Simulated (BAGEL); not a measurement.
# CASPT2(11,10)/6-31G(d) (density fitting with qzvpp-jkfit, spherical functions) run of AlH2O (SMILES [O][AlH2])

What is the vertical doublet–quartet gap of AlH2O at CASPT2(11,10)/6-31G* (density fitting with qzvpp-jkfit, spherical functions)? 

Program for the calculation: BAGEL 1.2.2.

4 further runs of the same task are left out: 2 that didn't finish, 2 set aside as unsound or not needed.

## Step 1: The molecule

AlH2O: 4 atoms, total charge 0, spin state doublet. As SMILES, `[O][AlH2]`. The coordinates come from a PBE0-D4/def2-TZVP relaxation.

Bond lengths: O1–Al2 1.727 Å, Al2–H3 1.578 Å, Al2–H4 1.578 Å. Angles: O1–Al2–H3 115.8°, O1–Al2–H4 115.8°, H3–Al2–H4 128.3°.

## Step 2: The energy at CASPT2(11,10)/6-31G(d) (density fitting with qzvpp-jkfit, spherical functions)

calc.json

```json
{ "bagel" : [

{
  "title" : "molecule",
  "basis" : "6-31gs.json",
  "df_basis" : "qzvpp-jkfit",
  "angstrom" : "true",
  "geometry" : [
    { "atom" : "O", "xyz" : [    0.062600,   -0.856300,    1.401400 ] },
    { "atom" : "Al", "xyz" : [    0.011300,    0.029900,   -0.080400 ] },
    { "atom" : "H", "xyz" : [   -1.149600,   -0.360800,   -1.076000 ] },
    { "atom" : "H", "xyz" : [    1.131100,    1.126800,   -0.265300 ] }
  ]
},
{
  "title" : "hf",
  "charge" : 1
},
{
  "title" : "casscf",
  "nstate" : 1,
  "nact" : 10,
  "nclosed" : 6,
  "nspin" : 1,
  "maxiter" : 200,
  "natocc" : "true"
},
{
  "title" : "print",
  "file" : "orbitals.molden",
  "orbitals" : "true"
},
{
  "title" : "smith",
  "method" : "caspt2",
  "ms" : "true",
  "xms" : "true",
  "sssr" : "true",
  "shift" : 0.0,
  "ncore" : 6
}

]}
```

The basis set 6-31G* is read from a file made from the Basis Set Exchange's data (not shown).

On the command line:

```
$ BAGEL_NUM_THREADS=1 BAGEL calc.json > calc.out
```

The log of the run:

```text
* using 1 threads per process

  ===============================================================
  ===============================================================

  *** Geometry ***

  { "atom" : "O", "xyz" : [      0.118297,     -1.618172,      2.648262 ] },
  { "atom" : "Al", "xyz" : [      0.021354,      0.056503,     -0.151934 ] },
  { "atom" : "H", "xyz" : [     -2.172429,     -0.681813,     -2.033345 ] },
  { "atom" : "H", "xyz" : [      2.137469,      2.129343,     -0.501344 ] },

  Number of auxiliary basis functions:      241

  Since a DF basis is specified, we compute 2- and 3-index integrals:
    o Being stored without compression. Storage requirement is 0.002 GB

  Number of basis functions:       36
  Number of electrons      :       23

    * METHOD: MOLECULE                             0.04

  *** RHF ***

  === Nuclear Repulsion ===
    43.7851309715

      * DIIS with orbital gradients will be used.

  === RHF iteration (6-31gs.json) ===
      0       -316.68009674          0.06299031           0.00
      1       -314.27692590          0.14714778           0.00
      2       -317.29619190          0.03074798           0.00
      3       -317.36493142          0.02215795           0.00
      4       -317.41208809          0.00996535           0.00
      5       -317.42388108          0.00093374           0.00
      6       -317.42401903          0.00015159           0.00
      7       -317.42402450          0.00003656           0.00
      8       -317.42402504          0.00000976           0.00
      9       -317.42402508          0.00000146           0.00
     10       -317.42402508          0.00000021           0.00
     11       -317.42402508          0.00000004           0.00
     12       -317.42402508          0.00000003           0.00
     13       -317.42402508          0.00000002           0.00
     14       -317.42402508          0.00000002           0.00
     15       -317.42402508          0.00000001           0.00
    * SCF iteration converged.

    * Permanent dipole moment:
           (    0.008801,    -0.153265,     0.256504) a.u.

    * METHOD: HF                                   0.10

  ---------------------------
      CASSCF calculation
  ---------------------------

    * nstate   :      1
    * nclosed  :      6
    * nact     :     10
    * nvirt    :     20
  === CASSCF iteration (6-31gs.json) ===

    * Using the second-order algorithm

      0  0      -317.86988066     2.59e-02      0.94

      1  0      -317.91328879     2.62e-03      1.23

      2  0      -317.96896119     7.53e-03      2.41

      3  0      -317.98458918     1.06e-03      1.17

      4  0      -317.98630514     6.73e-04      1.17

      5  0      -317.98651129     3.84e-04      1.18

      6  0      -317.98658328     2.08e-04      1.19

      7  0      -317.98662487     1.34e-04      1.20

      8  0      -317.98665380     1.02e-04      1.20

      9  0      -317.98667503     8.23e-05      1.19

     10  0      -317.98669081     6.81e-05      1.19

     11  0      -317.98670255     5.69e-05      1.17

     12  0      -317.98671125     4.78e-05      1.18

     13  0      -317.98671767     4.02e-05      1.17

     14  0      -317.98672235     3.39e-05      1.18

     15  0      -317.98672575     2.86e-05      1.19

     16  0      -317.98672819     2.41e-05      1.14

     17  0      -317.98672993     2.02e-05      1.12

     18  0      -317.98673116     1.70e-05      1.12

     19  0      -317.98673202     1.42e-05      1.13

     20  0      -317.98673263     1.19e-05      1.13

     21  0      -317.98673305     9.88e-06      1.14

     22  0      -317.98673334     8.21e-06      1.12

     23  0      -317.98673354     6.82e-06      1.12

     24  0      -317.98673367     5.65e-06      1.10

     25  0      -317.98673377     4.68e-06      1.11

     26  0      -317.98673383     3.87e-06      1.12

     27  0      -317.98673388     3.20e-06      1.12

     28  0      -317.98673391     2.64e-06      1.11

     29  0      -317.98673393     2.18e-06      1.10

     30  0      -317.98673394     1.79e-06      1.10

     31  0      -317.98673395     1.48e-06      1.11

     32  0      -317.98673396     1.22e-06      1.11

     33  0      -317.98673396     1.00e-06      1.09

     34  0      -317.98673396     8.26e-07      1.11

     35  0      -317.98673396     6.80e-07      1.11

     36  0      -317.98673397     5.60e-07      1.11

     37  0      -317.98673397     4.60e-07      1.12

     38  0      -317.98673397     3.79e-07      1.23

     39  0      -317.98673397     3.12e-07      1.13

     40  0      -317.98673397     2.56e-07      1.33

     41  0      -317.98673397     2.11e-07      1.26

     42  0      -317.98673397     1.73e-07      1.12

     43  0      -317.98673397     1.43e-07      1.13

     44  0      -317.98673397     1.17e-07      1.12

     45  0      -317.98673397     9.65e-08      1.10

     46  0      -317.98673397     7.94e-08      1.02

     47  0      -317.98673397     6.53e-08      1.03

     48  0      -317.98673397     5.37e-08      1.03

     49  0      -317.98673397     4.42e-08      1.03

     50  0      -317.98673397     3.63e-08      1.04

     51  0      -317.98673397     2.99e-08      1.04

     52  0      -317.98673397     2.46e-08      1.04

     53  0      -317.98673397     2.02e-08      1.02

     54  0      -317.98673397     1.66e-08      1.03

     55  0      -317.98673397     1.37e-08      1.02

     56  0      -317.98673397     1.12e-08      1.03

     57  0      -317.98673397     9.24e-09      1.05

    * Second-order optimization converged. *

     guess   0:   closed 11111.....           open .....1....

  === FCI iteration ===

      0  0      -317.90048098     1.86e-03      0.05
      1  0      -317.97616769     6.78e-04      0.05
      2  0      -317.98484235     2.86e-04      0.05
      3  0      -317.98644097     1.19e-04      0.05
      4  0      -317.98667590     4.26e-05      0.05
      5  0      -317.98672044     1.83e-05      0.05
      6  0      -317.98673046     1.14e-05      0.05
      7  0      -317.98673321     5.80e-06      0.05
      8  0      -317.98673384     2.44e-06      0.05
      9  0      -317.98673395     1.06e-06      0.05
     10  0      -317.98673397     4.08e-07      0.05
     11  0      -317.98673397     1.51e-07      0.05
     12  0      -317.98673397     5.24e-08      0.05
     13  0      -317.98673397     1.85e-08      0.05
     14  0      -317.98673397     8.10e-09      0.05
     15  0      -317.98673397     4.00e-09      0.05
     16  0      -317.98673397     1.73e-09      0.05
     17  0      -317.98673397     7.50e-10      0.05
     18  0      -317.98673397     2.88e-10      0.05
     19  0 *    -317.98673397     9.32e-11      0.05

     * ci vector, state   0, <S^2> = 0.7500
       22222a....    -0.9770444920
       2222.a.2..    -0.0743198664
       22.22a2...    -0.0510658378

    * METHOD: CASSCF                              67.34

    * METHOD: PRINT                                0.00

  === SMITH program ===

    * freezing 6 orbitals

    * Approximate memory requirement for SMITH calulation per MPI process:
      o Storage requirement for T-amplitude, lambda, and residual is 0.00 GB
      o Storage requirement for MO integrals is 0.00 GB
    * Calculating and saving rdm4f

    * Zeroth order energy : state  0       -6.8476694523

    * CASPT2 iteration is performed using redundant basis

      ---- iteration ----

        0    -0.11861185     0.00936987      0.19
        1    -0.12006454     0.00146974      0.19
        2    -0.12012029     0.00024610      0.19
        3    -0.12012192     0.00005198      0.19
        4    -0.12012201     0.00000898      0.19
        5    -0.12012201     0.00000188      0.19
        6    -0.12012201     0.00000034      0.19

      -------------------

    * CASPT2 energy : state  0     -318.1068559771
        reference weight              0.9649461756

    * METHOD: SMITH                               14.04

  ===============================================================
```

It took 82 s on 1 thread of Arm Neoverse V1, shared host; peak memory 6.1 GiB.

## Step 3: The quartet, same level

caspt2.json

```json
{ "bagel": [

{
  "title": "molecule",
  "basis": "6-31gs.json",
  "df_basis": "qzvpp-jkfit",
  "angstrom": true,
  "geometry": [
    { "atom": "O", "xyz": [    0.062600,   -0.856300,    1.401400 ] },
    { "atom": "Al", "xyz": [    0.011300,    0.029900,   -0.080400 ] },
    { "atom": "H", "xyz": [   -1.149600,   -0.360800,   -1.076000 ] },
    { "atom": "H", "xyz": [    1.131100,    1.126800,   -0.265300 ] }
  ]
},
{
  "title": "hf",
  "charge": 1
},
{
  "title": "casscf",
  "nstate": 1,
  "nact": 10,
  "nclosed": 6,
  "nspin": 3,
  "maxiter": 200,
  "natocc": true
},
{
  "title": "print",
  "file": "orbitals.molden",
  "orbitals": true
},
{
  "title": "smith",
  "method": "caspt2",
  "ms": true,
  "xms": true,
  "sssr": true,
  "shift": 0.0,
  "ncore": 6
}

]}
```

The basis set 6-31G* is read from a file made from the Basis Set Exchange's data (not shown).

On the command line:

```
$ BAGEL_NUM_THREADS=1 BAGEL caspt2.json > caspt2.out
```

The log of the run:

```text
* using 1 threads per process

  ===============================================================
  ===============================================================

  *** Geometry ***

  { "atom" : "O", "xyz" : [      0.118297,     -1.618172,      2.648262 ] },
  { "atom" : "Al", "xyz" : [      0.021354,      0.056503,     -0.151934 ] },
  { "atom" : "H", "xyz" : [     -2.172429,     -0.681813,     -2.033345 ] },
  { "atom" : "H", "xyz" : [      2.137469,      2.129343,     -0.501344 ] },

  Number of auxiliary basis functions:      241

  Since a DF basis is specified, we compute 2- and 3-index integrals:
    o Being stored without compression. Storage requirement is 0.002 GB

  Number of basis functions:       36
  Number of electrons      :       23

    * METHOD: MOLECULE                             0.05

  *** RHF ***

  === Nuclear Repulsion ===
    43.7851309715

      * DIIS with orbital gradients will be used.

  === RHF iteration (6-31gs.json) ===
      0       -316.68009674          0.06299031           0.00
      1       -314.27692590          0.14714778           0.00
      2       -317.29619190          0.03074798           0.00
      3       -317.36493142          0.02215795           0.00
      4       -317.41208809          0.00996535           0.00
      5       -317.42388108          0.00093374           0.00
      6       -317.42401903          0.00015159           0.00
      7       -317.42402450          0.00003656           0.00
      8       -317.42402504          0.00000976           0.00
      9       -317.42402508          0.00000146           0.00
     10       -317.42402508          0.00000021           0.00
     11       -317.42402508          0.00000004           0.00
     12       -317.42402508          0.00000003           0.00
     13       -317.42402508          0.00000002           0.00
     14       -317.42402508          0.00000002           0.00
     15       -317.42402508          0.00000001           0.00
    * SCF iteration converged.

    * Permanent dipole moment:
           (    0.008801,    -0.153265,     0.256504) a.u.

    * METHOD: HF                                   0.10

  ---------------------------
      CASSCF calculation
  ---------------------------

    * nstate   :      1
    * nclosed  :      6
    * nact     :     10
    * nvirt    :     20
  === CASSCF iteration (6-31gs.json) ===

    * Using the second-order algorithm

      0  0      -317.67887347     2.14e-02      0.53

      1  0      -317.73228888     5.47e-03      0.51

      2  0      -317.75453651     2.09e-03      0.51

      3  0      -317.76107572     1.62e-03      0.50

      4  0      -317.76257533     1.32e-03      0.49

      5  0      -317.76303034     1.07e-03      0.47

      6  0      -317.76324050     8.56e-04      0.48

      7  0      -317.76336270     6.78e-04      0.49

      8  0      -317.76343701     5.28e-04      0.48

      9  0      -317.76348150     4.05e-04      0.48

     10  0      -317.76350745     3.06e-04      0.49

     11  0      -317.76352221     2.29e-04      0.47

     12  0      -317.76353046     1.70e-04      0.48

     13  0      -317.76353499     1.26e-04      0.49

     14  0      -317.76353745     9.25e-05      0.48

     15  0      -317.76353878     6.77e-05      0.48

     16  0      -317.76353949     4.94e-05      0.48

     17  0      -317.76353987     3.60e-05      0.48

     18  0      -317.76354007     2.62e-05      0.48

     19  0      -317.76354017     1.91e-05      0.47

     20  0      -317.76354023     1.39e-05      0.48

     21  0      -317.76354026     1.01e-05      0.47

     22  0      -317.76354028     7.31e-06      0.47

     23  0      -317.76354028     5.31e-06      0.48

     24  0      -317.76354029     3.85e-06      0.48

     25  0      -317.76354029     2.79e-06      0.47

     26  0      -317.76354029     2.03e-06      0.48

     27  0      -317.76354029     1.47e-06      0.48

     28  0      -317.76354029     1.07e-06      0.47

     29  0      -317.76354029     7.73e-07      0.48

     30  0      -317.76354029     5.61e-07      0.48

     31  0      -317.76354029     4.07e-07      0.47

     32  0      -317.76354029     2.95e-07      0.48

     33  0      -317.76354029     2.14e-07      0.48

     34  0      -317.76354029     1.55e-07      0.47

     35  0      -317.76354029     1.13e-07      0.49

     36  0      -317.76354029     8.16e-08      0.48

     37  0      -317.76354029     5.92e-08      0.47

     38  0      -317.76354029     4.29e-08      0.47

     39  0      -317.76354029     3.11e-08      0.47

     40  0      -317.76354029     2.26e-08      0.46

     41  0      -317.76354029     1.64e-08      0.46

     42  0      -317.76354029     1.19e-08      0.46

     43  0      -317.76354029     8.62e-09      0.47

    * Second-order optimization converged. *

     guess   0:   closed 1111......           open ....111...

  === FCI iteration ===

      0  0      -317.66650511     2.38e-03      0.02
      1  0      -317.75167176     9.20e-04      0.01
      2  0      -317.76146877     3.67e-04      0.01
      3  0      -317.76323984     1.41e-04      0.01
      4  0      -317.76348367     6.43e-05      0.01
      5  0      -317.76352392     3.29e-05      0.01
      6  0      -317.76353635     1.41e-05      0.01
      7  0      -317.76353911     7.85e-06      0.01
      8  0      -317.76353981     5.44e-06      0.01
      9  0      -317.76354012     2.86e-06      0.01
     10  0      -317.76354023     2.00e-06      0.01
     11  0      -317.76354026     1.15e-06      0.01
     12  0      -317.76354028     6.89e-07      0.01
     13  0      -317.76354029     3.74e-07      0.01
     14  0      -317.76354029     1.77e-07      0.01
     15  0      -317.76354029     8.93e-08      0.01
     16  0      -317.76354029     5.54e-08      0.01
     17  0      -317.76354029     3.44e-08      0.01
     18  0      -317.76354029     2.02e-08      0.01
     19  0      -317.76354029     8.74e-09      0.01
    ** throwing out 1 trial vectors **
     20  0      -317.76354029     3.96e-09      0.01
    ** throwing out 1 trial vectors **
     21  0      -317.76354029     1.94e-09      0.01
    ** throwing out 1 trial vectors **
     22  0      -317.76354029     9.76e-10      0.01
    ** throwing out 1 trial vectors **
     23  0      -317.76354029     5.25e-10      0.01
    ** throwing out 1 trial vectors **
     24  0      -317.76354029     2.81e-10      0.01
    ** throwing out 1 trial vectors **
     25  0      -317.76354029     2.14e-10      0.01
    ** throwing out 1 trial vectors **
     26  0      -317.76354029     2.02e-10      0.01
    ** throwing out 1 trial vectors **
     27  0      -317.76354029     1.61e-10      0.01
    ** throwing out 1 trial vectors **
     28  0 *    -317.76354029     9.49e-11      0.01

     * ci vector, state   0, <S^2> = 3.7500
       2222aaa...     0.9536477524
       222abaaa..    -0.1498402048
       222.aaa2..     0.0754148550
       22a2baa.a.    -0.0722110111
       222aaaba..     0.0577216916
       22ba2aaa..     0.0571473401
       22.2aaa.2.     0.0554604303
       22ab2aaa..     0.0527222296
       222aa2.a..     0.0512777851

    * METHOD: CASSCF                              21.58

    * METHOD: PRINT                                0.00

  === SMITH program ===

    * freezing 6 orbitals

    * Approximate memory requirement for SMITH calulation per MPI process:
      o Storage requirement for T-amplitude, lambda, and residual is 0.00 GB
      o Storage requirement for MO integrals is 0.00 GB
    * Calculating and saving rdm4f

    * Zeroth order energy : state  0       -6.5875524102

    * CASPT2 iteration is performed using redundant basis

      ---- iteration ----

        0    -0.13669684     0.00835588      0.19
        1    -0.13789714     0.00109171      0.19
        2    -0.13793557     0.00017641      0.19
        3    -0.13793651     0.00002605      0.19
        4    -0.13793653     0.00000423      0.19
        5    -0.13793653     0.00000071      0.19

      -------------------

    * CASPT2 energy : state  0     -317.9014768240
        reference weight              0.9511465136

    * METHOD: SMITH                                9.62

  ===============================================================
```

Run time: 32 s. Hardware: 1 thread of Arm Neoverse V1, shared host; peak memory 3 GiB.

## Step 4: What came out

Level: CASPT2(11,10)/6-31G* (density fitting with qzvpp-jkfit, spherical functions), 6 core orbitals frozen.

| quantity | value |
| --- | --- |
| doublet: total energy | -318.10686 Eh |
| quartet: total energy | -317.90148 Eh |
| vertical energy of the quartet above the doublet | 5.589 eV |

At this shape the quartet lies 5.59 eV (539 kJ/mol) above the doublet.
